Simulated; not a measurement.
A nudged elastic band was laid between two geometries of BH₇Si (9 atoms, charge 0, multiplicity 1).

The calculation used RKS B3LYP-D4/def2-TZVP.

```
movable images  : 7
climbing image  : yes
spring          : 5.0 eV/Å²
optimiser       : quadratic models (default)
start path      : through a guess of the saddle point
force threshold : 0.05 eV/Å
iteration limit : 60
end points      : relaxed
```

Initial state:

```xyz
9
Properties=species:S:1:pos:R:3
B -0.094 -0.062 0.308
H 0.561 0.731 0.913
H 0.588 -0.698 -0.470
H -1.140 0.247 -0.176
Si 0.190 -2.200 0.828
H -0.381 -2.875 -0.349
H 1.654 -2.287 0.950
H -0.398 -2.834 2.037
H -0.505 -0.813 1.289
```

Final state:

```xyz
9
Properties=species:S:1:pos:R:3
B -0.112 -0.370 0.181
H 0.147 0.651 0.999
H 0.691 -0.070 -0.646
H -1.269 -0.121 0.036
Si 0.139 -2.304 0.757
H -0.297 -3.129 -0.394
H 1.551 -2.648 1.065
H -0.679 -2.683 1.937
H 0.306 -0.114 1.395
```

(1) What changes between the two ends?

(2) What energy profile does the band end with?

(3) What is the geometry of the highest image?

(4) What are the harmonic wavenumbers there?

Answers

(1) Bonds broken: Si5–H9.

(2) The run converged. The highest image is number 5 of 0 to 8, 0.45 eV above the first end and 0.02 eV above the last; the last end lies 0.42 eV above the first. A vibrational analysis at the climbing image gives one clearly imaginary mode, 704i cm⁻¹: a first-order saddle point. The orbitals stay closed-shell, which can raise the energy where a bond breaks towards radicals; this wasn't checked here.

```
image  path coordinate (Å)  energy (eV)  Si5–H9 (Å)
    0                 0.00         0.00        1.62
    1                 0.40         0.01        1.61
    2                 0.80         0.04        1.60
    3                 1.20         0.06        1.59
    4                 1.60         0.21        1.73
    5                 2.00         0.45        2.06
    6                 2.09         0.44        2.14
    7                 2.19         0.43        2.22
    8                 2.28         0.42        2.29
```

(3) 
```xyz
9
Properties=species:S:1:pos:R:3
B -0.119 -0.288 0.220
H 0.146 0.649 1.031
H 0.675 -0.103 -0.647
H -1.300 -0.184 0.107
Si 0.151 -2.258 0.746
H -0.285 -3.007 -0.453
H 1.561 -2.607 1.040
H -0.680 -2.680 1.900
H 0.326 -0.312 1.386
```

(4) 704i, 196, 336, 486, 568, 655, 703, 921, 959, 962, 1032, 1110, 1143, 1157, 2220, 2225, 2237, 2281, 2391, 2585, 2675 cm⁻¹.

Run time: 71 s on 4 threads of Intel(R) Xeon(R) Platinum 8488C (Sapphire Rapids), with other jobs on the host, peak memory 0.2 GiB.
